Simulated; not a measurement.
Input (PBE0/STO-3G):

Input:
```yaml
crystal:
  periodic: [false, false, false]
  atoms:
    - {symbol: H, position_ang: [0.02111205, -0.00143336, 2.12185248]}
    - {symbol: N, position_ang: [0.01112652, -0.00075541, 1.11826362]}
    - {symbol: C, position_ang: [0.00946073, 1.12191629, 0.33153769]}
    - {symbol: C, position_ang: [-0.00287711, -1.12236327, 0.33014438]}
    - {symbol: C, position_ang: [-0.00584339, 0.71143788, -0.97956154]}
    - {symbol: C, position_ang: [-0.01365831, -0.71011385, -0.98044408]}
    - {symbol: H, position_ang: [0.01917266, 2.10750118, 0.76352653]}
    - {symbol: H, position_ang: [-0.00400481, -2.10853097, 0.76090912]}
    - {symbol: H, position_ang: [-0.01087228, 1.35755136, -1.84125406]}
    - {symbol: H, position_ang: [-0.02578477, -1.35506260, -1.84293812]}
basis:
  gaussian:
    orbitals: STO-3G
hamiltonian:
  xc: {name: PBE0}
```

End of the output:

```
WARN dft: RAYON_NUM_THREADS=4 ignored (pool sized by the plan → 4); use --threads N
Functional definition: PBE0
integrals: 0.01 GiB planned
422 factors; integrals over basis functions are off by at most 4.4e-5 eV
mean field: 0.10 GiB planned
mean field evaluation 1: about -5641.3357 eV, gradient 1.1e1 eV
mean field evaluation 2: about -5641.0371 eV, gradient 1.6e1 eV
mean field evaluation 4: about -5641.7534 eV, gradient 3.1e-1 eV
mean field evaluation 8: about -5641.6910 eV, gradient 1.4e-3 eV
mean field -5641.69100550 eV, -207.3283203768 hartree, gradient 3.3e-5 eV, S^2 0.000000; 0 other end points of the search recorded, 0 dependent functions left out
reference -5641.69102327 eV, -207.3283210297 hartree; 18, 18 occupied and 12, 12 virtual orbitals, 422 factors
Total energy: -5641.69102327 eV, -207.3283210297 hartree
```
